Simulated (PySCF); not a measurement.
Identify the unknown among the candidates.

All candidates are C4H4F2.

| technique | computed result |
| --- | --- |
| Couplings | largest of the computed one-bond spin–spin couplings (means over like bonds): 19F–13C -245.1 (×2), 13C–13C +198.3, 13C–1H +159.0 (×4), 13C–13C +85.2 (×2) Hz [B3LYP/pcJ-1, spin–dipole term left out for some pairs] |
| 13C NMR | chemical shifts (computed TMS as zero) by class: 86.4 (2 C), 72.8 (2 C) ppm [GIAO KT3/pcSseg-2] |
| NMR, other nuclei | isotropic shieldings of nuclei other than C and H, by class: 397 (2 F) ppm [GIAO KT3/pcSseg-2] |
| UV, strongest line | among the 10 lowest singlet transitions: S8 at 8.65 eV (143 nm, f = 0.709) [TDDFT PBE0/def2-SVPD] |
| Rotational structure | rotational constants A, B, C: 15.974, 1.177, 1.170 GHz [PBE0-D3(BJ)/def2-SVP] |
| XPS | C1s 291.0 (×2), C1s 294.2 (×2), F1s 692.7 (×2) eV [ΔSCF SCAN, pcX-2 on the ionised atom, pcseg-1 elsewhere, spin-free X2C] |
| UV, first state | lowest singlet excitation: 6.01 eV (206 nm, f = 0.000) [TDDFT PBE0/def2-SVPD] |

The electronic properties come from PySCF, for the isolated species, density fitting. Levels stand in brackets. Isolated species at its PBE0-D3(BJ)/def2-SVP geometry, gas phase. Each NMR value is the plain mean over a class of atoms that symmetry, rotation or inversion makes alike.

**Question.** Which candidate is it?
A. `C#CC(C)(F)F`
B. `FC1=CC[C@H]1F`
C. `FCC#CCF`
D. `FC1(F)C=CC1`

**Answer.** C. It is `FCC#CCF`. Numbering: `[F:1][CH2:2][C:3]#[C:4][CH2:5][F:6]`. Its formula, C4H4F2, gives 2 degrees of unsaturation: 0 rings and 2 π bonds in the structure found. 4 carbons fall into 2 classes; from least to most shielded: alkyne carbon [C3/C4] (86.4 ppm, 2 C), sp3 C–F carbon [C2/C5] (72.8 ppm, 2 C). The other shieldings belong to: 397 ppm, alkyl fluorine [F1/F6]. The couplings run between: -245.1 Hz, alkyl fluorine [F1] and sp3 C–F carbon [C2] (with 1 like pair); +198.3 Hz, alkyne carbon [C3] and alkyne carbon [C4]; +159.0 Hz, sp3 C–F carbon [C2] and its hydrogen (with 3 like pairs); +85.2 Hz, sp3 C–F carbon [C2] and alkyne carbon [C3] (with 1 like pair). The core levels belong to: C1s 291.0 eV, alkyne carbon [C3/C4]; C1s 294.2 eV, sp3 C–F carbon [C2/C5]; F1s 692.7 eV, alkyl fluorine [F1/F6]. The hole state at 291.0 eV has ⟨S²⟩ = 0.84 against 0.75, so that value is less sure. The optimised geometry has point group C2 and is an asymmetric top.

The others, at the same levels:
- `FC1(F)C=CC1` fails: it has 4 carbon classes against 2; its computed 13C shifts are 142.9 (1 C), 136.0 (1 C), 124.9 (1 C), 49.6 (1 C) ppm, core binding energies are C1s 291.0, C1s 291.4, C1s 291.4, C1s 295.5, F1s 693.0 (×2) eV and lowest singlet excitation is 6.96 eV (178 nm, f = 0.000) (against 6.01 eV).
- `C#CC(C)(F)F` fails: it has 4 carbon classes against 2; its computed 13C shifts are 117.6 (1 C), 75.3 (1 C), 69.1 (1 C), 28.5 (1 C) ppm, lowest singlet excitation is 6.48 eV (191 nm, f = 0.000) (against 6.01 eV) and strongest line among the 10 lowest singlet transitions is S10 at 9.53 eV (130 nm, f = 0.434) (against S8 at 8.65 eV).
- `FC1=CC[C@H]1F` fails: it has 4 carbon classes against 2; its computed 13C shifts are 155.3 (1 C), 105.0 (1 C), 92.4 (1 C), 32.5 (1 C) ppm, core binding energies are C1s 291.0, C1s 291.5, C1s 293.1, C1s 293.6, F1s 692.7, F1s 693.5 eV and lowest singlet excitation is 6.86 eV (181 nm, f = 0.136) (against 6.01 eV).

One-bond C–F couplings are unscaled; at this level they come out some 30 % too large in size.

Run times: 13 timed runs behind this (inputs of 10 atoms) took 34 s to 2 min of wall time each (median 83 s), on one thread of Arm Neoverse N1 or Intel Xeon at 2.5 GHz. For example: B3LYP/pcJ-1 indirect spin-spin coupling, 52 s; PBE0-D3(BJ)/def2-SVP geometry optimisation, 59 s; TDDFT PBE0/def2-SVPD (4 runs), 81 s to 2 min each; KT3/pcSseg-2 NMR shielding (4 runs), 62 s to 2 min each. This isn't a like-for-like benchmark. The hosts were shared, so the times are rough.
